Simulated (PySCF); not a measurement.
# triplet N2: levels of theory compared

We compute a comparison of 3 runs (UM06-2X/STO-6G, UPBE0/STO-6G, NEVPT2(10,8)/STO-6G) of triplet N2. 

Program for the calculation: PySCF 2.14.0.

17 further runs of the same task are left out: 6 that didn't finish, 11 set aside as unsound or not needed.

### Step 1. The structure to begin with

N2: 2 atoms, total charge 0, spin state triplet. As SMILES of the parent species, `N#N`. The shape is that of a PBE0-D4/def2-TZVP optimisation. That shape belongs to the parent species and isn't relaxed for this state.

Bond lengths: N1–N2 1.090 Å.

### Step 2. A single-point energy at UM06-2X/STO-6G (run 1)

calc.py

```python
from pyscf import gto, dft

mol = gto.M(
    atom='''
N      0.879668    -0.284026     0.453156
N     -0.879668     0.284026    -0.453156
''',
    basis='sto-6g',
    unit='bohr',
    verbose=3,
    max_memory=1860,
    spin=2,
    charge=0,
)

mf = dft.UKS(mol)
mf.xc = 'm06-2x'
mf.grids.level = 5
mf.conv_tol = 1e-10
mf.kernel()
if not mf.converged:
    mf = mf.newton().run(mf.mo_coeff, mf.mo_occ)

energy = mf.e_tot
print(f'total energy: {energy:.8f} hartree')
```

The run is started by

```bash
$ OMP_NUM_THREADS=1 python calc.py
```

The program printed:

```text
WARN: HOMO 0.0684649930476402 >= LUMO -0.334478767755196

WARN: HOMO -0.141521287185954 >= LUMO -0.170742500881467

WARN: HOMO -0.136804789439314 >= LUMO -0.167382564935825

WARN: HOMO -0.136505223658956 >= LUMO -0.167055843040602

WARN: HOMO -0.13651800356578 >= LUMO -0.167063396406037

WARN: HOMO -0.136517479273356 >= LUMO -0.167064016435834

WARN: HOMO -0.136517484687756 >= LUMO -0.167064056659021

converged SCF energy = -108.776158613301  <S^2> = 2.0011562  2S+1 = 3.0007707
total energy: -108.77615861 hartree
```

Run time: 1.8 s. Hardware: 1 thread of Intel Xeon 6975P-C (Granite Rapids), shared host; peak memory 0.16 GiB.

### Step 3. The energy at UPBE0/STO-6G (run 2)

job.py

```python
from pyscf import gto, dft

mol = gto.Mole()
mol.atom = '''
N        0.465500      -0.150300       0.239800
N       -0.465500       0.150300      -0.239800
'''
mol.basis = 'sto-6g'
mol.charge = 0
mol.max_memory = 1860
mol.verbose = 3
mol.spin = 2
mol.build()

mf = dft.UKS(mol, xc='pbe0')
mf.conv_tol = 1e-10
mf.grids.level = 5
mf.kernel()
if not mf.converged:
    mf = mf.newton().run(mf.mo_coeff, mf.mo_occ)

etot = mf.e_tot
print('Final energy', etot)
```

The run is started by

```bash
$ OMP_NUM_THREADS=1 python job.py
```

The program printed:

```text
WARN: HOMO 0.0409202571471381 >= LUMO -0.335495553672911

WARN: HOMO -0.082101436572393 >= LUMO -0.208513188917079

WARN: HOMO -0.0776085308289843 >= LUMO -0.204537227382977

WARN: HOMO -0.0775266682377795 >= LUMO -0.204171359622962

WARN: HOMO -0.0775329856754136 >= LUMO -0.204170230067579

WARN: HOMO -0.0775329888883183 >= LUMO -0.20416985927721

WARN: HOMO -0.0775329891454687 >= LUMO -0.204169861850488

converged SCF energy = -108.710346665236  <S^2> = 2.0012284  2S+1 = 3.0008188
Final energy -108.71034666523563
```

Run time: 1.3 s. Hardware: 1 thread of Intel Xeon 6975P-C (Granite Rapids), shared host; peak memory 0.15 GiB.

### Step 4. The energy at NEVPT2(10,8)/STO-6G (run 3)

calc.py

```python
import numpy
from pyscf import gto, scf, mp, mcscf, mrpt

mol = gto.M(
    atom='''
N        0.465500      -0.150300       0.239800
N       -0.465500       0.150300      -0.239800
''',
    basis='sto-6g',
    charge=0,
    max_memory=1860,
    spin=2,
    verbose=4,
)

mf = mol.ROHF()
mf.conv_tol = 1e-10
mf.kernel()
if not mf.converged:
    mf = mf.newton().run(mf.mo_coeff, mf.mo_occ)

pt = mp.MP2(scf.addons.convert_to_uhf(mf)).run()
noons, natorbs = mcscf.addons.make_natural_orbitals(pt)
print('natural occupations', numpy.round(noons[:40], 4))
cas = mcscf.CASSCF(mf, 8, 10)
cas.fix_spin_(ss=2.0)
cas.natorb = True
cas.kernel(natorbs)
e_pt2 = mrpt.NEVPT(cas).kernel()
e_tot = cas.e_tot + e_pt2
print('E = %.10f Eh' % e_tot)
```

The run is started by

```bash
$ OMP_NUM_THREADS=1 python calc.py
```

The program printed:

```text
PySCF version 2.14.0

[... 50 lines left out ...]
converged SCF energy = -108.261781392414
[... 50 lines left out ...]
1-step CASSCF converged in   2 macro (  7 JK   2 micro) steps
[... 26 lines left out ...]
CASSCF energy = -108.380744907890
[... 38 lines left out ...]
Nevpt2 Energy = -0.000118734366127
E = -108.3808636423 Eh
```

It took 2 s on 1 thread of Intel Xeon 6975P-C (Granite Rapids), shared host; peak memory 0.13 GiB.

### Step 5. All runs side by side

| run | level | integration grid | active selection | energy (Eh) | dipole moment (D) of the reference | HOMO energy (eV) | ⟨S²⟩ | wall time |
| --- | --- | --- | --- | --- | --- | --- | --- | --- |
| 1 | UM06-2X/STO-6G | 5 | – | -108.776159 | 0.00 | -3.71 | 2.001 | 1.8 s |
| 2 | UPBE0/STO-6G | 5 | – | -108.710347 | 0.00 | -2.11 | 2.001 | 1.3 s |
| 3 | NEVPT2(10,8)/STO-6G | – | mp2 natural orbitals | -108.380864 | 0.00 | – | – | 2 s |

### Step 6. Summary of results

| quantity | value |
| --- | --- |
| run 3: total energy | -108.38086 Eh |
| run 3: dipole moment (Hartree–Fock density) | 0.00 D |

Totals of different functionals can't be ranked against each other. In runs 1, 2, 3 the basis is minimal, so the values are rough. All runs together took 5.1 s, the longest 2 s.
